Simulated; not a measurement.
Nudged elastic band run: BFH$_{7}$N

Input:

```yaml
crystal:
  periodic: [false, false, false]
  atoms:
    - { symbol: B, position_ang: [-0.624284, -0.125548, -0.679881] }
    - { symbol: H, position_ang: [0.021414, 0.839936, -1.149218] }
    - { symbol: H, position_ang: [-0.25142, -1.201359, -1.134009] }
    - { symbol: H, position_ang: [-1.821656, 0.093337, -0.822216] }
    - { symbol: H, position_ang: [0.755969, -0.07943, 0.990565] }
    - { symbol: "N", position_ang: [-0.280156, -0.138992, 0.910011] }
    - { symbol: H, position_ang: [1.363351, 0.537545, -0.737767] }
    - { symbol: F, position_ang: [2.134085, 0.410223, -0.15821] }
    - { symbol: H, position_ang: [-0.611191, -0.998549, 1.368471] }
    - { symbol: H, position_ang: [-0.686212, 0.662738, 1.412153] }
basis:
  gaussian: { orbitals: def2-SVP }
hamiltonian:
  xc: pbe
  dispersion: d4
neb:
  order_check: false
  images: 5
  f_tol: 0.05
  max_iterations: 60
  initial_path: linear
  final_atoms:
    - { symbol: B, position_ang: [-0.96862811, -0.93631568, -0.37632405] }
    - { symbol: H, position_ang: [0.90293273, 2.55177158, -0.59702351] }
    - { symbol: H, position_ang: [-0.93941598, -2.1480728, -0.43251771] }
    - { symbol: H, position_ang: [-1.24384387, -0.23560841, -1.32614085] }
    - { symbol: H, position_ang: [1.07385272, -0.31765468, 0.16778459] }
    - { symbol: "N", position_ang: [-0.64056266, -0.31153253, 0.84690853] }
    - { symbol: H, position_ang: [1.21464664, 1.84740254, -0.60641537] }
    - { symbol: F, position_ang: [1.85074085, -0.31471302, -0.3849284] }
    - { symbol: H, position_ang: [-0.51343853, -0.83268148, 1.71805113] }
    - { symbol: H, position_ang: [-0.73638379, 0.6973055, 0.99050464] }
```

Command:

```bash
$ dft run input.yaml --threads 2 --pin off --max-ram 3072MiB --backend cpu --events-out ev --progress --plain --runs-dir out
```

Output, in part (warnings, iteration lines, the closing report on the highest movable image, with atoms numbered from 0):

```
NEB end point (image 0): max|allowed force component| = 2.383e-2 eV/Å (the criterion of neb.relax_end_points is 1.000e-2)
NEB end point (image 6): max|allowed force component| = 1.965e-2 eV/Å (the criterion of neb.relax_end_points is 1.000e-2)
NEB iter   1: max|band force component| = 5.034e0 eV/Å  barrier→ = 3.3203 eV  barrier← = 2.9202 eV  Δτ_max = 0.2000 Å  (179 SCF iters)
NEB iter   2: max|band force component| = 1.988e0 eV/Å  barrier→ = 2.1311 eV  barrier← = 1.7309 eV  Δτ_max = 0.2000 Å  (155 SCF iters)
NEB iter   3: max|band force component| = 2.226e0 eV/Å  barrier→ = 1.8802 eV  barrier← = 1.4801 eV  Δτ_max = 0.0987 Å  (154 SCF iters)
NEB iter   4: max|band force component| = 1.645e0 eV/Å  barrier→ = 1.7654 eV  barrier← = 1.3653 eV  Δτ_max = 0.1007 Å  (143 SCF iters)
NEB iter   5: max|band force component| = 3.451e0 eV/Å  barrier→ = 1.4799 eV  barrier← = 1.0798 eV  Δτ_max = 0.0505 Å  (150 SCF iters)
NEB iter   6: max|band force component| = 1.598e0 eV/Å  barrier→ = 1.3270 eV  barrier← = 0.9268 eV  Δτ_max = 0.0993 Å  (146 SCF iters)
NEB iter   7: max|band force component| = 1.207e0 eV/Å  barrier→ = 1.0409 eV  barrier← = 0.6408 eV  Δτ_max = 0.1000 Å  (149 SCF iters)
NEB iter   8: max|band force component| = 1.164e0 eV/Å  barrier→ = 0.8637 eV  barrier← = 0.4636 eV  Δτ_max = 0.1000 Å  (144 SCF iters)
NEB iter   9: max|band force component| = 6.534e-1 eV/Å  barrier→ = 0.8482 eV  barrier← = 0.4481 eV  CI = image 1  Δτ_max = 0.1966 Å  (142 SCF iters)
NEB iter  10: max|band force component| = 8.158e-1 eV/Å  barrier→ = 0.8538 eV  barrier← = 0.4537 eV  CI = image 1  Δτ_max = 0.0984 Å  (147 SCF iters)
NEB iter  11: max|band force component| = 2.577e-1 eV/Å  barrier→ = 0.8481 eV  barrier← = 0.4479 eV  CI = image 1  Δτ_max = 0.1024 Å  (142 SCF iters)
NEB iter  12: max|band force component| = 2.094e-1 eV/Å  barrier→ = 0.8423 eV  barrier← = 0.4422 eV  CI = image 1  Δτ_max = 0.1371 Å  (145 SCF iters)
NEB iter  13: max|band force component| = 1.832e-1 eV/Å  barrier→ = 0.8418 eV  barrier← = 0.4417 eV  CI = image 1  Δτ_max = 0.1446 Å  (141 SCF iters)
NEB iter  14: max|band force component| = 9.781e-2 eV/Å  barrier→ = 0.8380 eV  barrier← = 0.4379 eV  CI = image 1  Δτ_max = 0.0804 Å  (147 SCF iters)
NEB iter  15: max|band force component| = 1.010e-1 eV/Å  barrier→ = 0.8368 eV  barrier← = 0.4367 eV  CI = image 1  Δτ_max = 0.0296 Å  (147 SCF iters)
NEB iter  16: max|band force component| = 4.894e-2 eV/Å  barrier→ = 0.8364 eV  barrier← = 0.4363 eV  CI = image 1  Δτ_max = 0.0000 Å  (269 SCF iters)
Total energy: -4987.16934027 eV, -183.2750928300 hartree
Atom 0 at    -0.632807    -0.231703    -0.561296 Å, force     0.016412     0.012149     0.029703 eV/Å
Atom 1 at     0.194691     0.660060    -1.360213 Å, force     0.011677     0.001807     0.009595 eV/Å
Atom 2 at    -0.416336    -1.301700    -1.094758 Å, force     0.003946    -0.014353    -0.009116 eV/Å
Atom 3 at    -1.601345     0.410964    -0.936655 Å, force    -0.004179     0.000772    -0.008521 eV/Å
Atom 4 at     1.058202     0.239506     0.774136 Å, force     0.046006    -0.002630    -0.018167 eV/Å
Atom 5 at    -0.285191    -0.173452     0.918236 Å, force    -0.002462    -0.003503    -0.016812 eV/Å
Atom 6 at     0.872050     0.540660    -0.849794 Å, force    -0.034774     0.002354    -0.016641 eV/Å
Atom 7 at     1.960465     0.505951     0.271272 Å, force    -0.026733    -0.002062     0.024374 eV/Å
Atom 8 at    -0.276884    -1.100195     1.356997 Å, force    -0.011857     0.002079     0.004184 eV/Å
Atom 9 at    -0.872945     0.449812     1.481975 Å, force     0.001963     0.003388     0.001401 eV/Å
Dipole moment:    -0.354217    -0.036398     0.348613 e Å
```

The run converged. Another band between the same ends (5 images) ends at a top of the same energy, where a vibrational analysis finds 1 clearly imaginary mode. The orbitals stay closed-shell, which can raise the energy where a bond breaks towards radicals; this wasn't checked here.

Final band (atoms are numbered from 1 in the order of the input):

| image | path coordinate (Å) | energy (kcal/mol) | B1–H2 (Å) | H5–N6 (Å) | H7–F8 (Å) |
| --- | --- | --- | --- | --- | --- |
| 0 | 0.00 | 0.0 | 1.25 | 1.04 | 0.97 |
| 1 | 1.11 | 19.3 | 1.46 | 1.41 | 1.56 |
| 2 | 2.19 | 12.4 | 2.42 | 1.81 | 2.14 |
| 3 | 3.26 | 10.7 | 3.39 | 1.85 | 2.24 |
| 4 | 4.34 | 10.0 | 3.91 | 1.86 | 2.26 |
| 5 | 5.42 | 9.5 | 4.00 | 1.86 | 2.26 |
| 6 | 6.49 | 9.2 | 3.96 | 1.84 | 2.26 |

The run took 34 s on 2 threads of AMD EPYC 9B45 (Zen 5) (shared host), peak memory 0.15 GiB.
